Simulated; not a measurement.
1,2-shift

Start structure (C2H5O, doublet), relaxed at PBE0-D4/def2-TZVP:

H1  (-0.571, -1.403, -0.247)
C2  (-0.107, -0.611, 0.375)
C3  (0.136, 0.653, -0.424)
O4  (-0.888, -0.477, 1.476)
H5  (0.842, -1.086, 0.694)
H6  (0.635, 1.403, 0.193)
H7  (-0.810, 1.072, -0.772)
H8  (0.764, 0.448, -1.294)
(Å)

The step: C₂H₅O ([CH3][CH2][O]) → C₂H₅O ([CH3][CH][OH]); bonds formed: H1–O4; bonds broken: H1–C2. Computed with an electronic-structure code (basis: def2-TZVPP and def2-QZVPP); correlated methods freeze the cores; orbitals are unrestricted. Extrapolation: Hartree–Fock as exp(−7.88 √X), correlation as X^−2.97. Energies below are by CCSD(T) at an estimated basis limit (MP2 extrapolated from triple and quadruple zeta, plus CCSD(T) − MP2 in triple zeta).

What are the electronic barrier and the energy of the step, from the start structure to the end structure? (Judge from chemistry; the value comes from the calculation.)

The calculation gives: Barrier 29.41 kcal/mol; step energy -11.70 kcal/mol (downhill); reverse barrier, their difference, 41.11 kcal/mol. Barrier and step energy count from the start structure, the reverse barrier from the end structure.

The saddle point: One imaginary mode of 1956i cm⁻¹.
| pair | start (Å) | saddle (Å) | end (Å) |
| --- | --- | --- | --- |
| H1–O4 | 1.98 | 1.21 | 0.96 |
| H1–C2 | 1.11 | 1.27 | 1.91 |

Zero-point energy (harmonic, PBE0-D4): ZPE is 40.40 kcal/mol at the start and 38.44 kcal/mol at the saddle, so the barrier goes from 29.41 to 27.45 kcal/mol.

First-order rate constant out of the start structure at 898 K by transition-state theory, with harmonic vibrational free energies alone and no tunnelling: ΔA‡ = 29.58 kcal/mol, so k = (kB T/h) exp(−ΔA‡/kB T) ≈ 10^6 s⁻¹ (an order of magnitude at best: rotation, the number of equivalent paths and anharmonicity are left out).

No T1 diagnostic of these runs exceeds 0.018. ⟨S²⟩ of the unrestricted Hartree–Fock references: 0.76 to 0.80 (a pure state has 0.75).

Labels in which every atom is bracketed show which atoms are joined, not bond orders.

For scale, one of the runs: CCSD(T)/def2-TZVPP, 163 basis functions (an equivalent command: `dft run in.yaml --threads 2`). Time: 54 s of wall clock on 2 CPU threads; the host was shared. Peak host memory: 3.5 GiB.
